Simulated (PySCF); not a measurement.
Molecule: SMILES C[N+]#[C-], C2H3N.

Atoms are numbered as in `[C-:1]#[N+:2][CH3:3]` (H(Xn): hydrogen on atom n).

Geometry PBE0-D3(BJ)/def2-SVP throughout; GIAO in PySCF 2.14.0 with density-fitted response routines, gas phase, one conformer, non-relativistic; equivalent atoms averaged; basis pcSseg-2.

Q: How do the absolute shieldings σ depend on the functional? (ppm; last column core-seconds on shared hosts with different chips, so compare them loosely; the GGAs took longer than the global hybrids here, which isn't the general rule, and the cause wasn't traced)

A: 
```csv
functional,kind,C1,C3,N2,H(C3),core-s
HF,Hartree–Fock,-1.8,166.5,85.9,28.73,2.4
LDA,LDA,-5.9,157.0,76.8,27.75,6.2
PBE,GGA,1.1,154.6,81.0,28.14,7.9
BLYP,GGA,-1.5,150.3,77.7,28.28,7.9
BP86,GGA,2.3,153.9,81.1,28.20,7.9
OPBE,GGA,11.2,158.5,89.5,28.18,7.9
KT2,GGA,17.7,157.0,93.0,28.08,7.8
KT3,GGA,17.5,155.5,93.5,28.24,7.9
B97-D,GGA,7.5,153.4,86.5,28.32,7.9
B3LYP,global hybrid,-3.4,154.1,78.2,28.34,5.5
PBE0,global hybrid,-0.6,158.7,81.6,28.26,5.3
mPW1PW91,global hybrid,-1.3,157.8,80.9,28.30,3.5
WP04,global hybrid,-10.5,143.7,76.5,28.65,4.6
B97-2,global hybrid,3.6,157.6,85.1,28.36,4.4
BHandHLYP,global hybrid,-4.7,159.0,80.2,28.44,4.4
CAM-B3LYP,range-separated hybrid,-5.2,157.7,78.9,28.33,5.9
wB97X-D,range-separated hybrid,-0.3,158.3,79.2,28.42,5.7
LC-wPBE,range-separated hybrid,-5.9,162.4,81.9,28.47,8.2
```

Q: Which nucleus moves most, in ppm?

A: C1 (isocyanide carbon): from -10.5 ppm with WP04 to 17.7 ppm with KT2. The smallest spread is 0.98 ppm, at H(C3). Proton shifts span only some 12 ppm, so a few tenths of a ppm matter as much there as several ppm in carbon.

Hardware for the timed runs behind this: one thread of Arm Neoverse V1 or Arm Neoverse V2 (where recorded). Some machines were shared with other jobs.
